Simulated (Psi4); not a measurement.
# HNO3 (nitric acid) at PBE0/cc-pVDZ (sweep point 8)

Aim: the vertical singlet–triplet gap of HNO3 (nitric acid) at PBE0/cc-pVDZ (sweep point 8), from 2 runs. 

The results are computed with Psi4 1.11.

4 further runs of the same task are left out: 4 set aside as unsound or not needed.

## (1) The structure to begin with

The species is HNO3 (5 atoms), meant as a singlet with charge 0. SMILES: `O=[N+]([O-])O`. The shape is that of a GFN2-xTB optimisation. This is one conformer, not always the lowest.

Bond lengths: O1–N2 1.175 Å, N2–O3 1.185 Å, N2–O4 1.391 Å, O4–H5 0.973 Å. Angles: O1–N2–O3 130.4°, O1–N2–O4 114.4°, O3–N2–O4 115.3°, N2–O4–H5 111.0°.

## (2) The energy at PBE0/cc-pVDZ (sweep point 8)

job.inp reads:

```
memory 1600 MB

molecule {
  O      1.318740    -0.318760     0.748000
  N      0.260500    -0.302640     0.238440
  O     -0.568430    -1.146740     0.163380
  O     -0.063720     0.904390    -0.372480
  H     -0.947090     0.863740    -0.777330
  symmetry c1
}

set globals {
  basis cc-pVDZ
  puream true
  scf_type pk
  dft_radial_points 250
  dft_spherical_points 1202
}

E, wfn = energy('pbe0', return_wfn=True)
```

Launch:

```console
$ psi4 -n 1 job.inp job.out
```

job.out:

```text
[...]
  Running in c1 symmetry.
[...]
  Nuclear repulsion =  128.106397816825250
[...]
  Multiplicity = 1
[...]
  Nalpha       = 16
  Nbeta        = 16
[...]
    Number of basis functions: 61
[...]
   @RKS iter   1:  -280.42730543722240    7.29911e-02   1.24324e-02 ADIIS/DIIS
[...]
   @RKS iter   9:  -280.62126417418273   -5.51677e-09   3.29244e-07 DIIS
[...]
    Orbital Energies [Eh]
    ---------------------
    Doubly Occupied:
       1A    -19.305394     2A    -19.277359     3A    -19.274178
       4A    -14.697504     5A     -1.351478     6A     -1.158503
       7A     -1.116480     8A     -0.735026     9A     -0.615803
      10A     -0.613503    11A     -0.569649    12A     -0.486630
      13A     -0.385589    14A     -0.371315    15A     -0.357862
      16A     -0.334249
[...]
  @RKS Final Energy:  -280.62126417418273
   => Energetics <=
    Nuclear Repulsion Energy =            128.1063978168252504
    One-Electron Energy =                -638.4372539633656061
    Two-Electron Energy =                 254.5508773377228238
    DFT Exchange-Correlation Energy =     -24.8412853653652128
    Empirical Dispersion Energy =           0.0000000000000000
    VV10 Nonlocal Energy =                  0.0000000000000000
    Total Energy =                       -280.6212641741827269
[...]
 Multipole Moments:
 ------------------------------------------------------------------------------------
     Multipole            Electronic (a.u.)      Nuclear  (a.u.)        Total (a.u.)
 ------------------------------------------------------------------------------------
 L = 1.  Multiply by 2.5417464519 to convert [e a0] to [Debye]
 Dipole X            :          0.4009691           -1.0913324           -0.6903633
 Dipole Y            :         -0.5552176            0.9938398            0.4386222
 Dipole Z            :          0.4008285           -0.8951710           -0.4943425
 Magnitude           :                                                    0.9557016
[...]
```

It took 36 s on 1 thread of Intel Xeon Platinum 8488C (Sapphire Rapids), shared host; peak memory 1.1 GiB.

## (3) The triplet

hno3.in reads:

```
memory 1600 MB

molecule mol {
  0 3
  O      1.318740    -0.318760     0.748000
  N      0.260500    -0.302640     0.238440
  O     -0.568430    -1.146740     0.163380
  O     -0.063720     0.904390    -0.372480
  H     -0.947090     0.863740    -0.777330
  symmetry c1
}

set reference uks
set puream true
set scf_type pk
set dft_radial_points 250
set dft_spherical_points 1202
set maxiter 150

energy('pbe0/cc-pVDZ')
print_variables()
```

Launch:

```console
$ psi4 -n 1 hno3.in hno3.out
```

hno3.out:

```text
[...]
  Running in c1 symmetry.
[...]
  Nuclear repulsion =  128.106397816825250
[...]
  Multiplicity = 3
[...]
  Nalpha       = 17
  Nbeta        = 15
[...]
    Number of basis functions: 61
[...]
   @UKS iter   1:  -280.34851339220012    1.51783e-01   8.66660e-03 ADIIS/DIIS
[...]
   @UKS iter  12:  -280.45079639985340   -1.60628e-07   3.99183e-07 DIIS
[...]
   @S^2 Observed:                2.013603916E+00
[...]
    Orbital Energies [Eh]
    ---------------------
    Alpha Occupied:
       1A    -19.318292     2A    -19.300340     3A    -19.287413
       4A    -14.601476     5A     -1.356079     6A     -1.179316
       7A     -1.104908     8A     -0.730519     9A     -0.641192
      10A     -0.626226    11A     -0.587991    12A     -0.496302
      13A     -0.408457    14A     -0.406299    15A     -0.396376
      16A     -0.383828    17A     -0.161758
    Alpha Virtual:
      18A      0.047556    19A      0.121313    20A      0.285170
      21A      0.406319    22A      0.569367    23A      0.687220
      24A      0.698222    25A      0.708759    26A      0.814739
[...]
  @UKS Final Energy:  -280.45079639985340
   => Energetics <=
    Nuclear Repulsion Energy =            128.1063978168252504
    One-Electron Energy =                -638.4852512391994424
    Two-Electron Energy =                 254.8083309528677489
    DFT Exchange-Correlation Energy =     -24.8802739303470055
    Empirical Dispersion Energy =           0.0000000000000000
    VV10 Nonlocal Energy =                  0.0000000000000000
    Total Energy =                       -280.4507963998534024
[...]
 Multipole Moments:
 ------------------------------------------------------------------------------------
     Multipole            Electronic (a.u.)      Nuclear  (a.u.)        Total (a.u.)
 ------------------------------------------------------------------------------------
 L = 1.  Multiply by 2.5417464519 to convert [e a0] to [Debye]
 Dipole X            :          0.3792477           -1.0913324           -0.7120847
 Dipole Y            :         -0.7463311            0.9938398            0.2475087
 Dipole Z            :          0.4627861           -0.8951710           -0.4323849
 Magnitude           :                                                    0.8690696
[...]
```

Wall time 61 s (1 thread of Intel Xeon Platinum 8488C (Sapphire Rapids), shared host); peak memory 1.1 GiB.

## (4) Summary of results

Level: PBE0/cc-pVDZ (sweep point 8).

```
                                        quantity          value
                           singlet: total energy  -280.62126 Eh
                          singlet: dipole moment         2.43 D
                            singlet: HOMO energy       -9.10 eV
                            singlet: LUMO energy       -1.31 eV
                          singlet: HOMO–LUMO gap        7.78 eV
                           triplet: total energy  -280.45080 Eh
                          triplet: dipole moment         2.21 D
     triplet: HOMO energy (highest over α and β)       -4.40 eV
                                   triplet: ⟨S²⟩          2.014
vertical energy of the triplet above the singlet       4.639 eV
```

At this shape the triplet lies 4.64 eV (107 kcal/mol) above the singlet.
